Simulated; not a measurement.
We consider fcc Al, described by LDA (plane waves, PAW).

Run with plane-wave cutoff 520 eV, 28×28×28 k mesh, Fermi–Dirac smearing of the program's default width, scalar-relativistic PAW data made under PBE.

Computed at the level's own relaxed cell.

Hill averages of the elastic tensor: K = 84.4 GPa, G = 26.9 GPa. Volume 15.788 Å³/atom, mean atomic mass 26.982 u.

Problem. Work out the density, the sound velocities of a polycrystal and the elastic Debye temperature, and Pugh's ratio at this level.

Solution. ρ = 1.66054 × 26.982/15.788 = 2.838 g/cm³. v_l = √[(K + 4G/3)/ρ] = 6.510 km/s and v_t = √(G/ρ) = 3.079 km/s. The mean follows from 3/v_m³ = 1/v_l³ + 2/v_t³: v_m = 3.465 km/s. Θ_D = (ħ/k_B) v_m (6π²/V)^(1/3) = 76.38 K Å s/km × 3.465 × 1.5537 Å⁻¹ = 411 K, counting all atoms of the cell. K/G = 3.14, to be set beside Pugh's rough bound of 1.75 between brittle and ductile metals.
